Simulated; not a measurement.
in.yaml

```yaml
crystal:
  periodic: [false, false, false]
  atoms:
    - {symbol: Al, position_ang: [0.000000, 0.000000, 0.356700]}
    - {symbol: C, position_ang: [0.000000, 0.000000, -2.314300]}
    - {symbol: H, position_ang: [0.000000, 0.000000, 1.957600]}
basis:
  gaussian: {orbitals: 6-31G}
magnetization: {spin_polarized: true, initial_magnetization: 6}
correlation: {method: ccsdt, electrons: outside_noble_gas, diis_vectors: 12}
output: {forces: true}
```

```sh
$ dft run in.yaml --threads 1 --pin off --events-out ev --progress --plain --max-ram 2393MiB
```

Question: How does this run end?

Answer: Converged. The settings were drawn as a stress test.
```
501 factors; integrals over basis functions are off by at most 1.3e-7 eV
mean field evaluation 1: about -7613.9549 eV, gradient 1.1e1 eV
mean field evaluation 2: about -7613.9640 eV, gradient 1.1e1 eV
mean field evaluation 4: about -7615.7721 eV, gradient 2.5e0 eV
mean field evaluation 8: about -7615.4021 eV, gradient 3.7e0 eV
mean field evaluation 16: about -7617.4019 eV, gradient 5.9e-5 eV
mean field evaluation 32: about -7615.0588 eV, gradient 5.5e0 eV
mean field evaluation 64: about -7617.4200 eV, gradient 7.4e-3 eV
mean field evaluation 96: about -7616.0433 eV, gradient 2.2e0 eV
mean field evaluation 128: about -7615.6659 eV, gradient 1.2e0 eV
mean field evaluation 160: about -7617.4019 eV, gradient 1.5e-2 eV
...
cycle  12  -1.21512202 eV  change    6.3e-4 eV  update   4.1e-4
cycle  13  -1.21491008 eV  change    2.1e-4 eV  update   1.9e-4
cycle  14  -1.21508416 eV  change   -1.7e-4 eV  update   9.3e-5
cycle  15  -1.21507179 eV  change    1.2e-5 eV  update   4.3e-5
cycle  16  -1.21506417 eV  change    7.6e-6 eV  update   2.3e-5
cycle  17  -1.21505543 eV  change    8.7e-6 eV  update   1.1e-5
cycle  18  -1.21506055 eV  change   -5.1e-6 eV  update   6.1e-6
cycle  19  -1.21506130 eV  change   -7.4e-7 eV  update   3.9e-6
cycle  20  -1.21506131 eV  change   -1.9e-8 eV  update   1.9e-6
cycle  21  -1.21506136 eV  change   -5.0e-8 eV  update   9.6e-7
the calculation of the forces begins
Total energy: -7618.61697906 eV, -279.9790098963 hartree
Atom 0 at     0.000000     0.000000     0.356700 Å, force     0.000000     0.000000     0.475631 eV/Å
Atom 1 at     0.000000     0.000000    -2.314300 Å, force    -0.000000    -0.000000    -1.757281 eV/Å
Atom 2 at     0.000000     0.000000     1.957600 Å, force     0.000000     0.000000     1.281651 eV/Å
Dipole moment:    -0.000000     0.000000    -0.249422 e Å
```

Time and hardware: a run of the CCSDT/6-31G calculation behind this (3 atoms in its input) needed 3.5 s on one thread of Arm Neoverse V2. The host was shared with other jobs. The program was a development build.
